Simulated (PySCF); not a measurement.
F4Si, triplet, at the geometry of the source list (a higher spin typed on purpose: for a closed-shell molecule this is an excited state); MP2/6-31G (PySCF).

This input is right and runs as meant.

Input for PySCF:
```python
from pyscf import gto, scf, mp

mol = gto.Mole()
mol.atom = '''
    F     1.53530000   -0.16180000    0.26350000
    Si    0.00000000   -0.00000000    0.00000000
    F    -0.31020000    1.48660000   -0.38270000
    F    -0.79490000   -0.38270000    1.29400000
    F    -0.43020000   -0.94220000   -1.17480000
'''
mol.basis = '6-31g'
mol.spin = 2
mol.verbose = 4
mol.build()

mf = scf.UHF(mol)
mf.kernel()

pt = mp.MP2(mf)
pt.kernel()
print('E(MP2) = %.10f' % pt.e_tot)
mf.analyze()
```

It converges to -686.84075 Eh.

Edit:
```diff
 mol.spin = 2
+mol.charge = 1
 mol.build()
```

What does the program do after this edit?

The charge was typed as 1. The program stops before any SCF cycle: `RuntimeError: Electron number 49 and spin 2 are not consistent`.

Edit:
```diff
 mol.spin = 2
+mol.max_memory = 4
 mol.build()
```

Predict the outcome of the edited job.

max_memory was typed in GB, but PySCF reads MB. The program accepts it and gives the same energy as the correct input, -686.84075 Eh, so here the slip does no harm.

Edit:
```diff
-    F    -0.43020000   -0.94220000   -1.17480000
+F    -0.43020000   -0.94220000
 '''
```

Predict the outcome of the edited job.

The z coordinate of atom 5 was lost. The program stops before any SCF cycle: `ValueError: Coordinates error in F    -0.43020000   -0.94220000`.

Edit:
```diff
 mol.spin = 2
+mol.unit = 'Bohr'
 mol.build()
```

Predict the outcome of the edited job.

unit='Bohr' was typed over coordinates in ångström. The run ends without an error, but with the wrong result: -675.16018 Eh against -686.84075 Eh for the correct input (11.68 Eh). Signs: nuclear repulsion 511.84 Eh in place of 270.85 Eh; <S^2> 2.00 in place of 2.04; MP2 correlation energy -0.3620 Eh in place of -0.6024 Eh.

Edit:
```diff
 mf = scf.UHF(mol)
-mf.kernel()
+mf.kernel
+print('E =', mf.e_tot)
 print('E(MP2) = %.10f' % pt.e_tot)
-mf.analyze()
```

Predict the outcome of the edited job.

mf.kernel was named but not called. The script prints E = 0, as no SCF has run by then; the correlated step runs the SCF itself and ends at -686.84075 Eh, so the printed SCF energy alone is wrong.
